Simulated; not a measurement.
Born–Oppenheimer molecular dynamics of C2H4ClF (8 atoms, charge 0, multiplicity 1). It starts at the highest image of a converged band. Of that band: Neighbouring images differ by up to 1.7 eV, so the band resolves the path poorly. A vibrational analysis at the climbing image gives one clearly imaginary mode, 1461i cm⁻¹: a first-order saddle point.

Computed with an electronic-structure code, RKS B3LYP-D4/STO-3G.

```json
{
 "ensemble": "NVE (velocity Verlet)",
 "time step": "0.5 fs",
 "steps asked": "200",
 "starting velocities drawn for": "300 K",
 "seed": "10227"
}
```

Frames 5 fs apart, positions in Å, forces in eV/Å.

Velocities at 25.0 fs (Å/ps):

```
Cl -1.35 2.52 -6.40
C -17.95 -13.61 23.67
F 0.77 0.68 -1.27
H 2.52 -4.11 -5.31
C 11.76 0.94 2.78
H 27.79 18.07 -39.13
H 13.52 7.23 -33.26
H 62.88 28.45 11.85
```

```xyz
8
Properties=species:S:1:pos:R:3:forces:R:3 time_fs=25.0 energy_less_start_eV=-1.081 T=1696
Cl -1.503 -0.917 1.347 0.17 1.12 -2.72
C -0.521 0.126 -0.603 0.25 -1.23 4.41
F -0.574 -0.661 -1.683 -0.23 -0.31 -0.13
H -1.063 1.105 -0.701 -0.18 -0.28 0.10
C 0.842 0.130 0.229 2.06 0.98 -3.95
H 1.671 -0.405 -0.351 -1.35 0.20 0.78
H 1.225 1.150 0.301 -0.19 0.74 -0.20
H 0.791 -0.203 1.225 -0.52 -1.23 1.71
8
Properties=species:S:1:pos:R:3:forces:R:3 time_fs=30.0 energy_less_start_eV=-1.573 T=2330
Cl -1.509 -0.901 1.306 0.47 1.18 -2.95
C -0.603 0.043 -0.449 1.99 -1.66 1.05
F -0.572 -0.658 -1.685 -0.46 0.45 2.57
H -1.077 1.046 -0.682 -0.29 -0.42 0.92
C 0.919 0.147 0.213 -1.09 2.18 0.94
H 1.637 -0.318 -0.434 0.60 -1.45 -0.61
H 1.237 1.223 0.129 -0.61 -0.49 0.38
H 1.043 -0.159 1.327 -0.62 0.21 -2.30
8
Properties=species:S:1:pos:R:3:forces:R:3 time_fs=35.0 energy_less_start_eV=-1.910 T=2765
Cl -1.512 -0.877 1.245 0.22 -0.01 -1.51
C -0.645 -0.071 -0.274 3.28 -0.05 -2.28
F -0.575 -0.650 -1.655 -0.72 0.34 4.02
H -1.161 0.902 -0.467 -0.23 0.01 0.66
C 0.981 0.195 0.185 -2.45 -1.57 -4.39
H 1.602 -0.443 -0.543 -0.81 1.16 1.02
H 1.147 1.254 0.022 0.47 0.58 0.12
H 1.178 -0.135 1.160 0.23 -0.47 2.37
8
Properties=species:S:1:pos:R:3:forces:R:3 time_fs=40.0 energy_less_start_eV=-1.326 T=2013
Cl -1.514 -0.855 1.175 -1.54 -3.63 3.04
C -0.623 -0.179 -0.145 3.31 4.47 -5.61
F -0.588 -0.638 -1.577 -0.83 -0.13 3.65
H -1.264 0.749 -0.128 1.16 0.39 -1.24
C 0.995 0.222 0.112 -2.95 -0.61 3.42
H 1.504 -0.429 -0.554 1.27 -0.47 -1.42
H 1.131 1.325 -0.046 0.12 -1.02 -0.04
H 1.294 -0.113 1.185 -0.54 1.01 -1.82
8
Properties=species:S:1:pos:R:3:forces:R:3 time_fs=45.0 energy_less_start_eV=-1.449 T=2170
Cl -1.526 -0.855 1.125 -2.06 -4.29 4.07
C -0.537 -0.205 -0.121 1.49 5.31 -3.93
F -0.611 -0.628 -1.455 -0.57 -1.31 0.31
H -1.138 0.719 -0.048 0.68 1.40 -1.34
C 0.960 0.224 0.070 0.93 -2.01 -2.13
H 1.558 -0.379 -0.706 -0.69 0.85 1.37
H 1.141 1.270 -0.134 -0.48 0.82 -0.42
H 1.352 0.055 1.033 0.70 -0.75 2.07
8
Properties=species:S:1:pos:R:3:forces:R:3 time_fs=50.0 energy_less_start_eV=-1.452 T=2175
Cl -1.551 -0.882 1.099 0.06 -0.88 1.16
C -0.432 -0.125 -0.166 -4.69 4.88 1.94
F -0.641 -0.637 -1.333 -0.87 -3.62 -5.37
H -0.862 0.933 -0.237 -0.83 -0.69 0.73
C 0.951 0.203 0.023 6.14 2.86 3.31
H 1.571 -0.259 -0.701 1.14 -1.66 -0.95
H 1.052 1.282 -0.275 0.09 -0.69 0.65
H 1.441 0.120 1.058 -1.04 -0.21 -1.47
8
Properties=species:S:1:pos:R:3:forces:R:3 time_fs=55.0 energy_less_start_eV=-1.764 T=2574
Cl -1.575 -0.917 1.083 0.98 0.96 0.40
C -0.405 0.042 -0.187 -3.50 -1.28 0.98
F -0.682 -0.686 -1.268 -0.24 -1.27 -3.11
H -0.775 1.073 -0.306 -1.52 0.42 0.56
C 1.050 0.217 0.006 2.67 -0.41 -1.81
H 1.688 -0.374 -0.733 -1.02 0.46 1.15
H 1.024 1.243 -0.312 1.97 1.26 0.06
H 1.411 0.119 0.994 0.66 -0.15 1.78
8
Properties=species:S:1:pos:R:3:forces:R:3 time_fs=60.0 energy_less_start_eV=-1.727 T=2528
Cl -1.594 -0.945 1.070 1.27 1.67 0.40
C -0.447 0.193 -0.189 -0.50 -3.96 -0.94
F -0.725 -0.750 -1.243 0.79 2.63 -0.01
H -0.980 1.215 -0.243 0.54 -1.10 -0.03
C 1.197 0.243 -0.017 -2.74 2.79 3.00
H 1.687 -0.492 -0.632 0.34 -0.61 -0.74
H 1.390 1.334 -0.298 0.55 -1.60 0.18
H 1.456 0.099 1.100 -0.26 0.19 -1.86
8
Properties=species:S:1:pos:R:3:forces:R:3 time_fs=65.0 energy_less_start_eV=-0.736 T=1250
Cl -1.604 -0.962 1.060 1.35 1.87 0.59
C -0.499 0.263 -0.206 1.81 -5.76 -0.80
F -0.759 -0.783 -1.222 1.22 3.89 0.38
H -1.122 1.187 -0.188 0.15 0.32 -0.48
C 1.302 0.302 -0.009 -3.22 -1.77 -1.02
H 1.668 -0.614 -0.580 -0.58 1.26 0.39
H 1.899 1.192 -0.269 -0.82 0.38 -0.48
H 1.478 0.089 1.026 0.09 -0.19 1.43
8
Properties=species:S:1:pos:R:3:forces:R:3 time_fs=70.0 energy_less_start_eV=-0.187 T=543
Cl -1.605 -0.967 1.054 1.24 1.69 0.92
C -0.522 0.228 -0.237 1.21 -2.41 0.60
F -0.777 -0.770 -1.197 1.34 2.53 -1.16
H -1.188 1.162 -0.239 0.80 -0.50 -0.42
C 1.345 0.342 -0.003 -2.34 -1.42 2.10
H 1.565 -0.582 -0.513 0.33 -1.01 -0.64
H 2.180 1.052 -0.315 -2.19 0.42 -0.02
H 1.504 0.082 1.103 -0.39 0.70 -1.38
8
Properties=species:S:1:pos:R:3:forces:R:3 time_fs=75.0 energy_less_start_eV=-0.620 T=1100
Cl -1.597 -0.961 1.054 1.05 1.43 1.11
C -0.516 0.144 -0.254 2.08 1.31 3.24
F -0.780 -0.728 -1.189 0.89 -1.44 -4.51
H -1.110 1.083 -0.374 0.08 0.53 0.28
C 1.333 0.341 0.021 -4.20 -3.90 -1.31
H 1.517 -0.636 -0.508 0.62 0.65 0.68
H 2.031 1.060 -0.400 -0.73 1.33 -0.41
H 1.472 0.184 1.079 0.21 0.09 0.93
8
Properties=species:S:1:pos:R:3:forces:R:3 time_fs=80.0 energy_less_start_eV=-1.717 T=2513
Cl -1.583 -0.944 1.062 0.95 1.19 0.92
C -0.472 0.082 -0.213 1.21 1.86 1.61
F -0.770 -0.700 -1.234 0.75 -1.76 -3.76
H -0.978 1.082 -0.439 0.27 -0.14 1.19
C 1.245 0.285 0.031 -2.71 0.61 0.67
H 1.626 -0.640 -0.416 0.65 -0.03 -0.10
H 1.624 1.245 -0.511 -0.89 -1.85 1.00
H 1.463 0.307 1.152 -0.23 0.11 -1.54
```

Of the whole run (100 fs, mean temperature of the second half 1993 K): The conserved energy stayed within 0.34 meV per atom of its start (net change -0.31 meV per atom), so the integration is sound. The system heated up, since it started high on the potential surface and ran downhill. A run of 0.1 ps of so small a system gives no equilibrium averages. The orbitals stay closed-shell, which can raise the energy where a bond breaks towards radicals; this wasn't checked here. Limits of this set-up: minimal basis.

Run time: 4.4 min on 1 thread of Arm Neoverse V1 (shared host), peak memory 0.19 GiB.
